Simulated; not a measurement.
# Molecular dynamics of BClH4O

Input:

```yaml
crystal:
  periodic: [false, false, false]
  atoms:
    - { symbol: B, position_ang: [-0.06203, 0.235896, 0.12944] }
    - { symbol: O, position_ang: [-0.062189, -0.125369, 1.629422] }
    - { symbol: H, position_ang: [-0.972886, -0.330076, 1.885366] }
    - { symbol: H, position_ang: [0.961432, -0.051471, -0.431984] }
    - { symbol: Cl, position_ang: [-1.620869, -0.138447, -0.684067] }
    - { symbol: H, position_ang: [-0.014483, 1.582044, 0.343617] }
    - { symbol: H, position_ang: [-0.056874, 1.088725, 1.248808] }
basis:
  gaussian: { orbitals: def2-SVP }
hamiltonian:
  xc: pbe0
  dispersion: d4
md:
  timestep: 0.5
  n_steps: 200
  ensemble: nve
  temperature: 300.0
  initial_velocities: maxwell_boltzmann
  seed: 10598
```

Launched with:

```bash
$ dft run input.yaml --threads 1 --pin off --max-ram 2048MiB --backend cpu --events-out ev --progress --plain --runs-dir out
```

It starts at the highest image of a converged band. Of that band: Neighbouring images differ by up to 1.3 eV, so the band resolves the path poorly. A vibrational analysis at the climbing image gives one clearly imaginary mode, 1369i cm⁻¹: a first-order saddle point.

Output, in part (step lines, the closing report, with atoms numbered from 0):

```
md step     0: t =     0.00 fs  T =   300.0 K  F+E_penalty+E_count = -15297.77744800 eV  E_kin = 0.193890 eV  conserved = -15297.58355801 eV  (24 SCF iters)
[... lines left out ...]
Total energy: -15299.32486673 eV, -562.2398185975 hartree
Atom 0 at    -0.047471    -0.511733     0.323422 Å, force    -2.837241     0.279267     0.097987 eV/Å
Atom 1 at    -0.221351    -0.810844     1.601863 Å, force     1.736043    -0.281302     0.263521 eV/Å
Atom 2 at    -1.108671    -0.797462     1.919539 Å, force    -1.148925     0.098684     0.253870 eV/Å
Atom 3 at     0.951512    -0.523843    -0.221991 Å, force     1.617140    -0.013562    -0.673357 eV/Å
Atom 4 at    -1.558622    -0.090243    -0.591509 Å, force     0.632998    -0.083052     0.057969 eV/Å
Atom 5 at     0.010715    10.767900    -1.686672 Å, force     0.194289    -0.600368    -0.146477 eV/Å
Atom 6 at     0.244563    10.044965    -1.863066 Å, force    -0.194304     0.600334     0.146487 eV/Å
Dipole moment:    -0.083828    -0.054045     0.238191 e Å
```

The steps, from the saved trajectory:

```json
{"time (fs)": "0", "T (K)": "300", "potential energy less start (eV)": "0.000", "conserved less start (meV/atom)": "0.00"}
{"time (fs)": "3", "T (K)": "167", "potential energy less start (eV)": "0.088", "conserved less start (meV/atom)": "0.26"}
{"time (fs)": "6", "T (K)": "184", "potential energy less start (eV)": "0.077", "conserved less start (meV/atom)": "0.25"}
{"time (fs)": "9", "T (K)": "441", "potential energy less start (eV)": "-0.090", "conserved less start (meV/atom)": "0.12"}
{"time (fs)": "12", "T (K)": "948", "potential energy less start (eV)": "-0.417", "conserved less start (meV/atom)": "0.18"}
{"time (fs)": "15", "T (K)": "1633", "potential energy less start (eV)": "-0.860", "conserved less start (meV/atom)": "0.22"}
{"time (fs)": "18", "T (K)": "2225", "potential energy less start (eV)": "-1.244", "conserved less start (meV/atom)": "0.00"}
{"time (fs)": "21", "T (K)": "2299", "potential energy less start (eV)": "-1.291", "conserved less start (meV/atom)": "0.12"}
{"time (fs)": "24", "T (K)": "2383", "potential energy less start (eV)": "-1.345", "conserved less start (meV/atom)": "0.28"}
{"time (fs)": "27", "T (K)": "2684", "potential energy less start (eV)": "-1.541", "conserved less start (meV/atom)": "0.00"}
{"time (fs)": "30", "T (K)": "2527", "potential energy less start (eV)": "-1.439", "conserved less start (meV/atom)": "0.02"}
{"time (fs)": "33", "T (K)": "2207", "potential energy less start (eV)": "-1.230", "conserved less start (meV/atom)": "0.30"}
{"time (fs)": "36", "T (K)": "2316", "potential energy less start (eV)": "-1.301", "conserved less start (meV/atom)": "0.26"}
{"time (fs)": "39", "T (K)": "2723", "potential energy less start (eV)": "-1.567", "conserved less start (meV/atom)": "-0.11"}
{"time (fs)": "42", "T (K)": "2694", "potential energy less start (eV)": "-1.547", "conserved less start (meV/atom)": "0.04"}
{"time (fs)": "45", "T (K)": "2442", "potential energy less start (eV)": "-1.383", "conserved less start (meV/atom)": "0.22"}
{"time (fs)": "48", "T (K)": "2350", "potential energy less start (eV)": "-1.324", "conserved less start (meV/atom)": "0.11"}
{"time (fs)": "51", "T (K)": "2566", "potential energy less start (eV)": "-1.465", "conserved less start (meV/atom)": "-0.09"}
{"time (fs)": "54", "T (K)": "2383", "potential energy less start (eV)": "-1.344", "conserved less start (meV/atom)": "0.23"}
{"time (fs)": "57", "T (K)": "2403", "potential energy less start (eV)": "-1.359", "conserved less start (meV/atom)": "0.02"}
{"time (fs)": "60", "T (K)": "2465", "potential energy less start (eV)": "-1.399", "conserved less start (meV/atom)": "0.05"}
{"time (fs)": "63", "T (K)": "2594", "potential energy less start (eV)": "-1.482", "conserved less start (meV/atom)": "0.17"}
{"time (fs)": "66", "T (K)": "2581", "potential energy less start (eV)": "-1.474", "conserved less start (meV/atom)": "0.04"}
{"time (fs)": "69", "T (K)": "2375", "potential energy less start (eV)": "-1.342", "conserved less start (meV/atom)": "-0.04"}
{"time (fs)": "72", "T (K)": "2214", "potential energy less start (eV)": "-1.236", "conserved less start (meV/atom)": "0.21"}
{"time (fs)": "75", "T (K)": "2519", "potential energy less start (eV)": "-1.433", "conserved less start (meV/atom)": "0.17"}
{"time (fs)": "78", "T (K)": "2672", "potential energy less start (eV)": "-1.533", "conserved less start (meV/atom)": "0.00"}
{"time (fs)": "81", "T (K)": "2463", "potential energy less start (eV)": "-1.397", "conserved less start (meV/atom)": "0.16"}
{"time (fs)": "84", "T (K)": "2466", "potential energy less start (eV)": "-1.399", "conserved less start (meV/atom)": "0.13"}
{"time (fs)": "87", "T (K)": "2415", "potential energy less start (eV)": "-1.366", "conserved less start (meV/atom)": "0.18"}
{"time (fs)": "90", "T (K)": "2562", "potential energy less start (eV)": "-1.462", "conserved less start (meV/atom)": "-0.01"}
{"time (fs)": "93", "T (K)": "2250", "potential energy less start (eV)": "-1.258", "conserved less start (meV/atom)": "0.37"}
{"time (fs)": "96", "T (K)": "2442", "potential energy less start (eV)": "-1.384", "conserved less start (meV/atom)": "0.03"}
{"time (fs)": "99", "T (K)": "2607", "potential energy less start (eV)": "-1.491", "conserved less start (meV/atom)": "0.04"}
```

All steps were run. The conserved energy stayed within 0.38 meV per atom of its start (net change -0.056 meV per atom), so the integration is sound. The kinetic energy rose, since the run started high on the potential surface and went downhill. It ends in pieces (BClH2O + H2), so much of that is their flight and rotation, not heat. A run of 0.1 ps of so small a system gives no equilibrium averages. The orbitals stay closed-shell, which can raise the energy where a bond breaks towards radicals; this wasn't checked here.

Between its relaxed ends the band would form B1–H6, O2–H7 and break H6–H7. These pairs go: B1–H6 1.36 → 11.46 Å, O2–H7 1.27 → 11.40 Å, H6–H7 1.03 → 0.78 Å. In the last frame they stand as before the step (other bonds may differ from the relaxed reactants and products). Also parted: B1–H7 1.41 → 10.78 Å. It ends as BClH2O + H2. Pairs count as bonded within 1.25 times the sum of covalent radii (0.12 Å more for H–H).

Last frame:

```xyz
7
Properties=species:S:1:pos:R:3
B -0.048 -0.512 0.323
O -0.221 -0.811 1.602
H -1.109 -0.797 1.919
H 0.952 -0.524 -0.222
Cl -1.559 -0.090 -0.592
H 0.011 10.768 -1.687
H 0.245 10.045 -1.863
```

The run took 4.8 min on 1 thread of AMD EPYC 7R43 64-Core Processor (Zen 3) (shared host), peak memory 0.14 GiB.
